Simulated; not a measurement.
The input, for the program:

```yaml
crystal:
  periodic: [false, false, false]
  atoms:
    - {symbol: B, position_ang: [0.000000, -0.328037, 1.368930]}
    - {symbol: N, position_ang: [0.000000, 0.154832, -1.248589]}
    - {symbol: H, position_ang: [0.000000, 1.366870, 2.667925]}
basis:
  gaussian: {orbitals: "6-31G*"}
magnetization: {spin_polarized: true, initial_magnetization: 3}
hamiltonian: {xc: {name: r2SCAN}}
correlation: {method: ccsdt, electrons: valence}
accuracy: high
scf: {lower_state_search: full}
```

```sh
$ dft run in.yaml --threads 1 --pin off --events-out ev --progress --plain --max-ram 2393MiB
```

Output:

```
574 factors; integrals over basis functions are off by at most 3.0e-9 eV
mean field evaluation 1: about -2166.1065 eV, gradient 2.0e1 eV
mean field evaluation 2: about -2166.1050 eV, gradient 2.0e1 eV
mean field evaluation 4: about -2169.5662 eV, gradient 4.6e0 eV
mean field evaluation 8: about -2170.0102 eV, gradient 3.1e-1 eV
mean field evaluation 16: about -2170.0143 eV, gradient 7.7e-3 eV
mean field evaluation 32: about -2170.0143 eV, gradient 4.0e-7 eV
mean field evaluation 64: about -2169.7709 eV, gradient 1.4e0 eV
mean field evaluation 96: about -2127.8692 eV, gradient 3.7e1 eV
mean field evaluation 128: about -2170.0143 eV, gradient 1.2e-5 eV
mean field evaluation 160: about -2170.0143 eV, gradient 3.7e-5 eV
...
cycle  50  -5.76396844 eV  change    4.7e-9 eV  update   8.8e-9
cycle  51  -5.76396844 eV  change  -4.9e-11 eV  update   5.3e-9
cycle  52  -5.76396844 eV  change   3.6e-10 eV  update   3.3e-9
cycle  53  -5.76396844 eV  change  -3.1e-10 eV  update   2.2e-9
cycle  54  -5.76396844 eV  change  -4.6e-10 eV  update   1.6e-9
cycle  55  -5.76396844 eV  change  -1.8e-10 eV  update   1.2e-9
cycle  56  -5.76396844 eV  change   1.0e-10 eV  update  8.6e-10
cycle  57  -5.76396844 eV  change   3.6e-10 eV  update  7.0e-10
cycle  58  -5.76396844 eV  change   6.5e-10 eV  update  5.9e-10
cycle  59  -5.76396844 eV  change   5.2e-10 eV  update  5.2e-10
Total energy: -2165.96351372 eV, -79.5976909863 hartree
```

Ran on 1 thread of INTEL XEON PLATINUM 8581C, shared host: 16 s wall, 0.18 GiB peak host memory.

Hardware: one thread of Intel Xeon Platinum 8581C. The machine was shared with other jobs. The program was a development build.
